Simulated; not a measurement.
## C6H8, SMILES C=CC1C=C1C: a ranking of conformers, step by step

Computed with an electronic-structure code, Python API.

At the Python prompt:
```pycon
>>> import dft
>>> from rdkit import Chem
>>> from rdkit.Chem import AllChem
>>> SETTINGS = {
...     "basis_set": "cc-pVDZ",
...     "xc": "B3LYP",
...     "dispersion": "d4",
... }
>>> rd = Chem.AddHs(Chem.MolFromSmiles("C=CC1C=C1C"))
>>> ids = list(AllChem.EmbedMultipleConfs(rd, numConfs=20, randomSeed=131, pruneRmsThresh=0.4))
>>> field = [energy for _, energy in AllChem.MMFFOptimizeMoleculeConfs(rd)]
>>> distinct = {round(e, 2): i for i, e in zip(ids, field)}
>>> chosen = sorted(distinct.items())[:3]
>>> found = []
>>> for force_field, index in chosen:
...     mol = dft.Crystal.molecule()
...     for atom, xyz in zip(rd.GetAtoms(), rd.GetConformer(index).GetPositions()):
...         mol = mol.atom(atom.GetSymbol(), xyz.round(5).tolist())
...     model = (
...         mol.calculation()
...         .basis(gaussian=SETTINGS["basis_set"])
...         .functional(SETTINGS["xc"], dispersion=SETTINGS["dispersion"])
...     )
...     found.append(model.run(threads=1, backend="cpu").report["free_energy_ev"])
...
>>> print("conformer   MMFF (kcal/mol)   this level (kcal/mol)")
conformer   MMFF (kcal/mol)   this level (kcal/mol)
>>> for (force_field, index), e in zip(chosen, found):
...     print(f"{index:9d} {force_field - chosen[0][0]:17.2f} {23.060548 * (e - min(found)):17.3f}")
...
        5              0.00             0.000
        4              0.04             0.780
```

Reading the output:
- The conformers keep their force-field geometries.
- b3lyp holds the VWN-RPA fit, as in Gaussian; the form of ORCA and Turbomole is b3lyp5.
- Finished in 8.3 s on 1 thread of Arm Neoverse V2 (shared host), peak memory 0.37 GiB.
